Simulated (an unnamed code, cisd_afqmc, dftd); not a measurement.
Reaction: C2H5Cl (SMILES CCCl) → C2H5 (SMILES [CH2]C, doublet) + Cl (doublet) (the C-Cl bond breaks)
Each species at its own B3LYP-D3(BJ)/def2-TZVP minimum (unnamed code).

Property: bond dissociation energy (enthalpy at 298 K, B3LYP-D3(BJ) rigid-rotor harmonic-oscillator terms), in kcal/mol. UHF or UKS for unpaired electrons; spin-orbit terms are left out. Cores are frozen in correlated methods. Rows without X2C or -DK are non-relativistic. AFQMC is phaseless with a CISD trial state; ± is one standard error, without the phaseless bias. Outlying blocks are dropped, and bars are widened where a walk drifts. Over all cases where full CI ran beside it in this data, AFQMC minus full CI had a median of +0.1 mEh and passed +0.4 mEh in a tenth of the cases. CBS(X,Y): correlation extrapolated as X^-3, Hartree-Fock from the larger set. A bracket is a step between two methods taken in the basis named. The functionals are non-relativistic, so their misses hold any scalar relativity. Double hybrids freeze cores in their MP2 part. 'core' is core correlation in cc-pwCVTZ (1s frozen past Ne), 'X2C' scalar relativity in cc-pVTZ-DK, both at CCSD(T).

| level | program | bond dissociation energy (kcal/mol) | difference against the last row |
|---|---|---|---|
| HF/cc-pV(D+d)Z | unnamed code | 50.4 | -35.4 |
| PBE0-D4/def2-TZVPD | unnamed code + dftd4 | 84.1 | -1.7 |
| r2SCANh-D4/def2-TZVPD | unnamed code + dftd4 | 80.4 | -5.4 |
| wB97M-V/def2-TZVPD | unnamed code | 85.9 | 0.1 |
| B2GP-PLYP/def2-TZVPD | unnamed code | 82.0 | -3.8 |
| MP2/cc-pV(T+d)Z | unnamed code | 87.6 | 1.8 |
| CCSD(T)/CBS(cc-pV(T+d)Z,cc-pV(Q+d)Z) | unnamed code | 85.7 | -0.1 |
| CCSDT(Q)/cc-pV(D+d)Z | unnamed code | 77.4 | -8.4 |
| CCSD(T)/CBS(cc-pV(T+d)Z,cc-pV(Q+d)Z) + [AFQMC/CISD - CCSD(T)]/cc-pV(D+d)Z + core + X2C | unnamed code + cisd_afqmc | 85.9 ± 0.3 | 0.1 |
| CCSD(T)/CBS(cc-pV(T+d)Z,cc-pV(Q+d)Z) + [CCSDT(Q) - CCSD(T)]/cc-pV(D+d)Z + core + X2C | unnamed code | 85.8 | 0.0 |
